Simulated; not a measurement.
Gas-phase electronic energies from the program, PBE0-D4/def2-TZVP geometries. CBS: MP2 limit from def2 TZ/QZ plus the TZ coupled-cluster correction, frozen cores. This one scheme is used for every species. DFT in def2-TZVPP. B3LYP here is the variant with VWN-RPA as its local correlation; programs differ in this.

`CC(F)=C(F)F` + H₂ → `FC=C(F)F` + CH₄  (hydrogenolysis of a C–C bond)

CCSD(T)/CBS gives -0.44 eV.

(1) Another level gave -0.43 eV. Which?
A. LC-ωPBE/def2-TZVPP
B. r2SCANh-D4/def2-TZVPP
C. B3LYP/def2-TZVPP
D. revPBE-D4/def2-TZVPP

Largest T1 diagnostic among the species: 0.013.

Results:

(1) B. r2SCANh-D4 -0.43, revPBE-D4 -0.38, LC-ωPBE -0.48, B3LYP -0.54 eV.

Leaving LDA and LC-ωPBE aside and taking each functional with its dispersion term where it has one, the values, not all of them listed here, spread over 0.12 eV, from BHLYP-D4 to revPBE-D4. LDA lies +0.12 eV from PBE without D4. In def2-TZVPP, CCSD(T) changes the Hartree–Fock value by +0.18 eV (the triples alone add +0.04 eV) and MP2 changes it by +0.21 eV.

CCSD(T)/CBS has its own doubt, a few kJ/mol and more with outer-core shells, so smaller differences from it don't rank the levels.

Wall times of runs on species here (2 to 9 atoms): revPBE-D4/def2-TZVPP single point (4 runs), 0.1 to 1.7 s each; PBE0-D4/def2-TZVP vibrational analysis (4 runs), 0.15 s to 1.9 min each. They ran on 2 to 4 threads of Arm Neoverse V1 (where recorded). Some hosts were shared, so the times are rough. The program was a development build.
